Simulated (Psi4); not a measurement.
# CH2FO (SMILES [O]CF) at U-wB97M-V/6-311G(d,p) (sweep point 6)

Aim: the energy change on altering one bond length of CH2FO at U-wB97M-V/6-311G** (sweep point 6), from 2 runs. 

The calculation is run with Psi4 1.11.

**1. The system as given**

CH2FO has 5 atoms, charge 0, and is taken as a doublet. As SMILES, `[O]CF`. Geometry: relaxed at PBE0-D4/def2-TZVP.

Bond lengths: O1–C2 1.303 Å, C2–F3 1.376 Å, C2–H4 1.109 Å, C2–H5 1.109 Å. Angles: O1–C2–F3 115.4°, O1–C2–H4 109.4°, O1–C2–H5 109.4°, F3–C2–H4 107.5°, F3–C2–H5 107.5°, H4–C2–H5 107.3°.

**2. The energy at U-wB97M-V/6-311G(d,p) (sweep point 6)**

input.in

```
memory 1.6 GB

molecule system {
  0 2
  O     -1.122700     0.202700     0.610000
  C     -0.009600    -0.012300    -0.033000
  F      1.105500    -0.174700     0.757200
  H     -0.112900    -0.924800    -0.655200
  H      0.189500     0.835500    -0.720300
  symmetry c1
}

set globals {
  basis                6-311G**
  reference            uks
  puream               true
  scf_type             pk
  dft_radial_points    99
  dft_spherical_points 590
  maxiter              150
}

energy('wb97m-v')
```

Command:

```sh
$ psi4 -i input.in -o input.out -n 1
```

input.out:

```text
[...]
  Running in c1 symmetry.
[...]
  Nuclear repulsion =   72.124732316924849
[...]
  Multiplicity = 2
[...]
  Nalpha       = 13
  Nbeta        = 12
[...]
    Number of basis functions: 66
[...]
   @UKS iter   1:  -214.18365456752582   -4.72533e-01   7.11504e-03 ADIIS/DIIS
[...]
   @UKS iter  10:  -214.29013636568243   -4.50753e-08   5.64725e-07 DIIS
[...]
   @S^2 Observed:                7.537386580E-01
[...]
    Orbital Energies [Eh]
    ---------------------
    Alpha Occupied:
       1A    -24.884256     2A    -19.399368     3A    -10.484469
       4A     -1.343928     5A     -1.201163     6A     -0.801087
       7A     -0.662793     8A     -0.643707     9A     -0.611406
      10A     -0.519448    11A     -0.497445    12A     -0.451990
      13A     -0.430325
    Alpha Virtual:
      14A      0.111729    15A      0.154668    16A      0.226792
      17A      0.270301    18A      0.423439    19A      0.485714
      20A      0.500486    21A      0.570085    22A      0.596023
      23A      0.693271    24A      0.834316    25A      0.873706
[...]
  @UKS Final Energy:  -214.29013636568243
   => Energetics <=
    Nuclear Repulsion Energy =             72.1247323169248489
    One-Electron Energy =                -438.2106605830441595
    Two-Electron Energy =                 169.9254504810428443
    DFT Exchange-Correlation Energy =     -18.2328747113281580
    Empirical Dispersion Energy =           0.0000000000000000
    VV10 Nonlocal Energy =                  0.1032161307221762
    Total Energy =                       -214.2901363656824287
[...]
 Multipole Moments:
 ------------------------------------------------------------------------------------
     Multipole            Electronic (a.u.)      Nuclear  (a.u.)        Total (a.u.)
 ------------------------------------------------------------------------------------
 L = 1.  Multiply by 2.5417464519 to convert [e a0] to [Debye]
 Dipole X            :          1.0360592           -1.0339204            0.0021387
 Dipole Y            :         -0.1193049            0.0880700           -0.0312349
 Dipole Z            :          1.5926051           -2.4280916           -0.8354865
 Magnitude           :                                                    0.8360729
[...]
```

Run time: 51 s. Hardware: 1 thread of AMD EPYC 9R14 (Zen 4), shared host; peak memory 0.86 GiB.

**3. The distorted shape, same level**

input.inp

```
memory 1.6 GB

molecule system {
  0 2
  O     -1.345325     0.245701     0.738603
  C     -0.009600    -0.012300    -0.033000
  F      1.105500    -0.174700     0.757200
  H     -0.112900    -0.924800    -0.655200
  H      0.189500     0.835500    -0.720300
  symmetry c1
}

set {
  basis                6-311G**
  reference            uks
  puream               true
  scf_type             pk
  dft_radial_points    99
  dft_spherical_points 590
  maxiter              150
}

E, wfn = energy("wb97m-v", return_wfn=True)
```

Command:

```sh
$ psi4 input.inp input.out -n 1
```

input.out:

```text
[...]
  Running in c1 symmetry.
[...]
  Nuclear repulsion =   66.934803206343460
[...]
  Multiplicity = 2
[...]
  Nalpha       = 13
  Nbeta        = 12
[...]
    Number of basis functions: 66
[...]
   @UKS iter   1:  -214.15517243583955   -7.98300e-01   6.49252e-03 ADIIS/DIIS
[...]
   @UKS iter  10:  -214.26055633722737   -4.64550e-08   6.39125e-07 DIIS
[...]
   @S^2 Observed:                7.540153947E-01
[...]
    Orbital Energies [Eh]
    ---------------------
    Alpha Occupied:
       1A    -24.904715     2A    -19.407350     3A    -10.498122
       4A     -1.353005     5A     -1.122085     6A     -0.815855
       7A     -0.636107     8A     -0.632004     9A     -0.593688
      10A     -0.518944    11A     -0.489205    12A     -0.453903
      13A     -0.447533
    Alpha Virtual:
      14A      0.109128    15A      0.153704    16A      0.164595
      17A      0.204276    18A      0.405678    19A      0.445350
      20A      0.504071    21A      0.513237    22A      0.608528
      23A      0.713846    24A      0.867112    25A      0.868034
[...]
  @UKS Final Energy:  -214.26055633722737
   => Energetics <=
    Nuclear Repulsion Energy =             66.9348032063434601
    One-Electron Energy =                -427.9602631675305702
    Two-Electron Energy =                 164.7997628217841566
    DFT Exchange-Correlation Energy =     -18.1384975368527179
    Empirical Dispersion Energy =           0.0000000000000000
    VV10 Nonlocal Energy =                  0.1036383390282904
    Total Energy =                       -214.2605563372273707
[...]
 Multipole Moments:
 ------------------------------------------------------------------------------------
     Multipole            Electronic (a.u.)      Nuclear  (a.u.)        Total (a.u.)
 ------------------------------------------------------------------------------------
 L = 1.  Multiply by 2.5417464519 to convert [e a0] to [Debye]
 Dipole X            :          1.1267147           -0.9669544            0.1597602
 Dipole Y            :         -0.1331661            0.0751352           -0.0580309
 Dipole Z            :          1.6393644           -2.4667757           -0.8274113
 Magnitude           :                                                    0.8446895
[...]
```

It took 51 s on 1 thread of AMD EPYC 9R14 (Zen 4), shared host; peak memory 0.84 GiB.

**4. Results**

Level: U-wB97M-V/6-311G** (sweep point 6).

```
                                                         quantity          value
                                        first shape: total energy  -214.29014 Eh
                                       first shape: dipole moment         2.13 D
                  first shape: HOMO energy (highest over α and β)      -11.59 eV
                   first shape: LUMO energy (lowest over α and β)       -1.84 eV
                                                first shape: ⟨S²⟩          0.754
                                    distorted shape: total energy  -214.26056 Eh
                                   distorted shape: dipole moment         2.15 D
              distorted shape: HOMO energy (highest over α and β)      -11.33 eV
               distorted shape: LUMO energy (lowest over α and β)       -1.45 eV
                                            distorted shape: ⟨S²⟩          0.754
energy change with the O1–C2 bond stretched from 1.303 to 1.564 Å       0.805 eV
```

**Reading.** With the O1–C2 bond stretched from 1.303 to 1.564 Å the energy rises by 0.80 eV (77.7 kJ/mol). The first shape isn't relaxed at this level, so the change isn't measured from a minimum.
